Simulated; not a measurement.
# PH₄+: energies up the ladder, part 2 of 2

Wanted for PH₄+: energies up the ladder. Charge +1.

Gaussian bases. The steps go on from the part before.

**7. Single point, B3LYP-D4/def2-TZVPP**

Input file input.yaml:

```yaml
crystal:
  periodic: [false, false, false]
  atoms:
    - { symbol: P, position_ang: [3.087e-05, 0.00012566, -3.73e-05] }
    - { symbol: H, position_ang: [-0.74993224, -0.87986194, -0.79042235] }
    - { symbol: H, position_ang: [0.34107211, -0.62889585, 1.20393871] }
    - { symbol: H, position_ang: [-0.75806352, 1.14627939, 0.27043856] }
    - { symbol: H, position_ang: [1.16704278, 0.36298274, -0.68410761] }
total_charge: 1
basis:
  gaussian: { orbitals: def2-TZVPP }
hamiltonian:
  xc: { name: B3LYP }
  dispersion: d4
```

Launch:

```sh
$ dft run input.yaml --threads 2 --pin off --max-ram 5120MiB --backend cpu --events-out ev --progress --plain --runs-dir out
```

Log:

```text
Warning: RAYON_NUM_THREADS=2 ignored (pool sized by the plan → 2); use --threads N
Engine: dft, x86_64-unknown-linux-gnu
Functional definition: B3LYP
  parameter a0 = 0.2
  parameter ax = 0.72
  parameter ac = 0.81
  exchange = (1 - a0 - ax)*slater_x + ax*b88_x + a0*exact_x
  correlation = (1 - ac)*vwn_rpa_c + ac*lyp_c
533 factors; their error is unknown
mean field evaluation 1: about -9345.4940 eV, gradient 2.1e1 eV
mean field evaluation 2: about -9346.0694 eV, gradient 1.8e1 eV
mean field evaluation 4: about -9346.7233 eV, gradient 1.2e-1 eV
mean field evaluation 8: about -9346.7154 eV, gradient 2.2e-2 eV
mean field -9346.71542591 eV, -343.4854564711 hartree, gradient 6.7e-5 eV, S^2 0.000000; 0 other end points of the search recorded, 0 dependent functions left out
reference -9346.71560868 eV, -343.4854631878 hartree; 9, 9 occupied and 89, 89 virtual orbitals, 533 factors
Total energy: -9346.75514073 eV, -343.4869159638 hartree
```

Run time: 2.5 s. Hardware: 2 threads of Intel Xeon at 2.50GHz (Skylake/Cascade Lake), shared host; peak memory 0.12 GiB.

**8. Single point, wB97M-V/def2-TZVPP**

Edit input.yaml of step 7 so:

```diff
@@ -12,3 +12,2 @@
 hamiltonian:
-  xc: { name: B3LYP }
-  dispersion: d4
+  xc: { name: wB97M-V }
```

Launch:

```sh
$ dft run input.yaml --threads 2 --pin off --max-ram 5120MiB --backend cpu --events-out ev --progress --plain --runs-dir out
```

Log, cut to the lines that bear on the results:

```text
Warning: RAYON_NUM_THREADS=2 ignored (pool sized by the plan → 2); use --threads N
[...]
Functional definition: wB97M-V
[...]
  gx(w, u) = 1 - cx + cx01*u + cx10*w
  gss(w, u) = css00 + css04*u^4 + css10*w + css20*w^2 + css43*w^4*u^3
  gos(w, u) = cos00 + cos10*w + (cos20 + cos21*u)*w^2 + (cos60 + cos61*u)*w^6
[...]
      + integral(e_c_pw_mod_opposite_spin*gos(b97_w_opposite, b97_u_opposite)) + vv10(b, c)
523 factors; their error is unknown
129 factors; integrals over basis functions are off by at most 8.7e-6 eV
[...]
mean field -9344.85649255 eV, -343.4171419300 hartree, gradient 4.7e-5 eV, S^2 0.000000; 0 other end points of the search recorded, 0 dependent functions left out
reference -9344.85652764 eV, -343.4171432193 hartree; 9, 9 occupied and 89, 89 virtual orbitals, 523 factors
Total energy: -9344.85652764 eV, -343.4171432193 hartree
```

Wall time 4.7 s (2 threads of Intel Xeon at 2.50GHz (Skylake/Cascade Lake), shared host); peak memory 0.16 GiB.

**9. Single point, B2PLYP/def2-TZVPP**

Edit input.yaml of step 8 so:

```diff
@@ -12,2 +12,2 @@
 hamiltonian:
-  xc: { name: wB97M-V }
+  xc: { name: B2PLYP }
```

Launch:

```sh
$ dft run input.yaml --threads 2 --pin off --max-ram 5120MiB --backend cpu --events-out ev --progress --plain --runs-dir out
```

Log:

```text
Warning: RAYON_NUM_THREADS=2 ignored (pool sized by the plan → 2); use --threads N
[... 1 set-up line as earlier in the session ...]
Functional definition: B2PLYP
  parameter a = 0.53
  parameter c = 0.27
  exchange = (1 - a)*b88_x + a*exact_x
  correlation = (1 - c)*lyp_c + c*(mp2_os + mp2_ss)
540 factors; integrals over basis functions are off by at most 5.4e-4 eV
mean field evaluation 1: about -9340.3306 eV, gradient 1.6e1 eV
mean field evaluation 2: about -9340.3355 eV, gradient 1.6e1 eV
mean field evaluation 4: about -9341.0656 eV, gradient 7.5e-1 eV
mean field evaluation 8: about -9341.0680 eV, gradient 5.3e-4 eV
mean field -9341.06803492 eV, -343.2779186801 hartree, gradient 4.3e-6 eV, S^2 0.000000; 0 other end points of the search recorded, 0 dependent functions left out
5 core orbitals not correlated: weight in the atoms' cores, before any rotation towards them, 1.000 or more for the frozen orbitals, at most 0.000 for the correlated occupied ones
reference -9341.06815071 eV, -343.2779229351 hartree; 4, 4 occupied and 89, 89 virtual orbitals, 540 factors
second order -5.32887997 eV of doubles, -0.00000000 eV of singles
Total energy: -9342.50694830 eV, -343.3307977713 hartree
```

Wall time 2.8 s (2 threads of Intel Xeon at 2.50GHz (Skylake/Cascade Lake), shared host); peak memory 0.12 GiB.

**10. Single point, LDA/def2-TZVPP**

Edit input.yaml of step 9 so:

```diff
@@ -12,2 +12,2 @@
 hamiltonian:
-  xc: { name: B2PLYP }
+  xc: lda
```

Launch:

```sh
$ dft run input.yaml --threads 2 --pin off --max-ram 5120MiB --backend cpu --events-out ev --progress --plain --runs-dir out
```

Log:

```text
Warning: RAYON_NUM_THREADS=2 ignored (pool sized by the plan → 2); use --threads N
[... 1 set-up line as earlier in the session ...]
Functional definition: SPW92
  exchange = slater_x
  correlation = pw_c
523 factors; their error is unknown
mean field evaluation 1: about -9308.0173 eV, gradient 2.8e1 eV
mean field evaluation 2: about -9308.3286 eV, gradient 2.8e1 eV
mean field evaluation 4: about -9310.1700 eV, gradient 1.9e-1 eV
mean field evaluation 8: about -9310.1523 eV, gradient 3.1e-1 eV
mean field -9310.15238443 eV, -342.1417894800 hartree, gradient 4.4e-5 eV, S^2 0.000000; 0 other end points of the search recorded, 0 dependent functions left out
reference -9310.15241184 eV, -342.1417904871 hartree; 9, 9 occupied and 89, 89 virtual orbitals, 523 factors
Total energy: -9310.15241184 eV, -342.1417904871 hartree
```

Wall time 1.6 s (2 threads of Intel Xeon at 2.50GHz (Skylake/Cascade Lake), shared host); peak memory 0.098 GiB.

**11. Single point, PBE0-D4/def2-SVP**

Edit input.yaml of step 10 so:

```diff
@@ -10,4 +10,5 @@
 basis:
-  gaussian: { orbitals: def2-TZVPP }
+  gaussian: { orbitals: def2-SVP }
 hamiltonian:
-  xc: lda
+  xc: pbe0
+  dispersion: d4
```

Launch:

```sh
$ dft run input.yaml --threads 2 --pin off --max-ram 5120MiB --backend cpu --events-out ev --progress --plain --runs-dir out
```

Log:

```text
Warning: RAYON_NUM_THREADS=2 ignored (pool sized by the plan → 2); use --threads N
[... 2 set-up lines as earlier in the session ...]
  parameter a = 0.25
[... 2 set-up lines as earlier in the session ...]
  exchange = (1 - a)*pbe_x(kappa = kappa, mu = beta*pi^2/3) + a*exact_x
[... 1 set-up line as earlier in the session ...]
370 factors; integrals over basis functions are off by at most 7.5e-4 eV
mean field evaluation 1: about -9338.3500 eV, gradient 1.4e1 eV
mean field evaluation 2: about -9338.7358 eV, gradient 1.0e1 eV
mean field evaluation 4: about -9339.0197 eV, gradient 1.5e-1 eV
mean field evaluation 8: about -9339.0196 eV, gradient 5.8e-5 eV
mean field -9339.01957529 eV, -343.2026391769 hartree, gradient 4.6e-5 eV, S^2 0.000000; 0 other end points of the search recorded, 0 dependent functions left out
reference -9339.01959183 eV, -343.2026397850 hartree; 9, 9 occupied and 29, 29 virtual orbitals, 370 factors
Total energy: -9339.03937664 eV, -343.2033668634 hartree
```

It took 1.1 s on 2 threads of Intel Xeon at 2.50GHz (Skylake/Cascade Lake), shared host; peak memory 0.082 GiB.

**12. Single point, PBE-D4/def2-SVP**

Edit input.yaml of step 11 so:

```diff
@@ -12,3 +12,3 @@
 hamiltonian:
-  xc: pbe0
+  xc: pbe
   dispersion: d4
```

Launch:

```sh
$ dft run input.yaml --threads 2 --pin off --max-ram 5120MiB --backend cpu --events-out ev --progress --plain --runs-dir out
```

Log, cut to the lines that bear on the results:

```text
Warning: RAYON_NUM_THREADS=2 ignored (pool sized by the plan → 2); use --threads N
[... 6 set-up lines as earlier in the session ...]
439 factors; their error is unknown
mean field evaluation 1: about -9336.7640 eV, gradient 1.9e1 eV
mean field evaluation 2: about -9337.1294 eV, gradient 1.7e1 eV
mean field evaluation 4: about -9337.9965 eV, gradient 3.4e-2 eV
mean field evaluation 8: about -9337.9904 eV, gradient 2.1e-5 eV
mean field -9337.99038057 eV, -343.1648169688 hartree, gradient 2.2e-5 eV, S^2 0.000000; 0 other end points of the search recorded, 0 dependent functions left out
reference -9337.99040259 eV, -343.1648177781 hartree; 9, 9 occupied and 29, 29 virtual orbitals, 439 factors
Total energy: -9338.01475570 eV, -343.1657127384 hartree
```

Wall time 0.76 s (2 threads of Intel Xeon at 2.50GHz (Skylake/Cascade Lake), shared host); peak memory 0.082 GiB.

**13. Single point, CCSD(T)/def2-TZVPP**

Edit input.yaml of step 12 so:

```diff
@@ -10,5 +10,4 @@
 basis:
-  gaussian: { orbitals: def2-SVP }
-hamiltonian:
-  xc: pbe
-  dispersion: d4
+  gaussian: { orbitals: def2-TZVPP }
+correlation:
+  method: ccsd_t
```

Launch:

```sh
$ dft run input.yaml --threads 2 --pin off --max-ram 5120MiB --backend cpu --events-out ev --progress --plain --runs-dir out
```

Log, cut to the lines that bear on the results:

```text
Warning: RAYON_NUM_THREADS=2 ignored (pool sized by the plan → 2); use --threads N
[...]
Functional definition: HF
[...]
540 factors; integrals over basis functions are off by at most 5.4e-4 eV
[...]
mean field -9328.16546438 eV, -342.8037579584 hartree, gradient 1.5e-6 eV, S^2 0.000000; 0 other end points of the search recorded, 0 dependent functions left out
5 core orbitals not correlated: weight in the atoms' cores, before any rotation towards them, 1.000 or more for the frozen orbitals, at most 0.000 for the correlated occupied ones
reference -9328.16546438 eV, -342.8037579584 hartree; 4, 4 occupied and 89, 89 virtual orbitals, 540 factors
second order -4.35821706 eV of doubles, -0.00000000 eV of singles
cycle   1  -4.94640534 eV  change   -5.9e-1 eV  update   5.3e-2
[...]
cycle   8  -5.16279554 eV  change   -7.3e-7 eV  update   3.1e-6
perturbative correction -0.13540688 eV, -0.0049761112 hartree
Total energy: -9333.46366680 eV, -342.9984633061 hartree
```

It took 3.6 s on 2 threads of Intel Xeon at 2.50GHz (Skylake/Cascade Lake), shared host; peak memory 0.24 GiB.

**14. Single point, CCSD(T)/def2-QZVPP**

Edit input.yaml of step 13 so:

```diff
@@ -10,3 +10,3 @@
 basis:
-  gaussian: { orbitals: def2-TZVPP }
+  gaussian: { orbitals: def2-QZVPP.json }
 correlation:
```

Launch:

```sh
$ dft run input.yaml --threads 2 --pin off --max-ram 5120MiB --backend cpu --events-out ev --progress --plain --runs-dir out
```

Log, cut to the lines that bear on the results:

```text
Warning: RAYON_NUM_THREADS=2 ignored (pool sized by the plan → 2); use --threads N
[...]
[... 1 set-up line as earlier in the session ...]
[...]
1099 factors; integrals over basis functions are off by at most 7.6e-4 eV
[...]
mean field -9328.45658662 eV, -342.8144565033 hartree, gradient 4.4e-7 eV, S^2 0.000000; 0 other end points of the search recorded, 0 dependent functions left out
5 core orbitals not correlated: weight in the atoms' cores, before any rotation towards them, 1.000 or more for the frozen orbitals, at most 0.000 for the correlated occupied ones
reference -9328.45658662 eV, -342.8144565033 hartree; 4, 4 occupied and 181, 181 virtual orbitals, 1099 factors
second order -4.66821283 eV of doubles, -0.00000000 eV of singles
cycle   1  -5.19707441 eV  change   -5.3e-1 eV  update   5.2e-2
[...]
cycle   8  -5.41469727 eV  change   -6.3e-6 eV  update   3.7e-6
perturbative correction -0.15091237 eV, -0.0055459272 hartree
Total energy: -9334.02219626 eV, -343.0189888851 hartree
```

Run time: 22 s. Hardware: 2 threads of Intel Xeon at 2.50GHz (Skylake/Cascade Lake), shared host; peak memory 1.3 GiB.

**15. Extrapolation to the basis-set limit**

CCSD(T)/CBS estimate, frozen core: CCSD(T) correlation extrapolated, from def2-TZVPP and def2-QZVPP: mean field -9328.4967 eV, total -9334.2604 eV. The exponents are 7.88 (mean field) and 2.97 (correlation).

**16. Geometries side by side**

```csv
level,P1–H2 (Å),P1–H3 (Å),rotational constants (MHz),highest frequency (cm⁻¹),CPU time
PBE0-D4/def2-TZVPP,1.4005,1.4005,"95867, 95867, 95866",2556,13 s
```

Constants are for the commonest isotopes at the equilibrium geometry; times are CPU times of the relaxations.

**17. Total energies**

```csv
level,energy (eV),CPU time
PBE-D4/def2-TZVPP,-9341.3498,1.8 s
r2SCAN-D4/def2-TZVPP,-9345.1641,3.2 s
B3LYP-D4/def2-TZVPP,-9346.7551,2.1 s
wB97M-V/def2-TZVPP,-9344.8565,5.9 s
B2PLYP/def2-TZVPP,-9342.5069,3.1 s
LDA/def2-TZVPP,-9310.1524,1.1 s
PBE0-D4/def2-SVP,-9339.0394,0.94 s
PBE-D4/def2-SVP,-9338.0148,0.8 s
CCSD(T)/def2-TZVPP,-9333.4637,4.2 s
CCSD(T)/def2-QZVPP,-9334.0222,33 s
CCSD(T)/CBS,-9334.2604,-
```

**18. Outcome**

This closing draws on all 2 parts.

| quantity | value |
| --- | --- |
| P1–H2 at PBE0-D4/def2-TZVPP | 1.401 Å |
| P1–H3 at PBE0-D4/def2-TZVPP | 1.401 Å |
| frequencies at PBE0-D4/def2-TZVPP | 977 to 2556 cm⁻¹ |
| energy at CCSD(T)/CBS | -9334.260 eV |

In words: No mode is imaginary, so the geometry is a minimum. These totals serve in differences with atoms or fragments at the same level; alone they don't rank the methods.
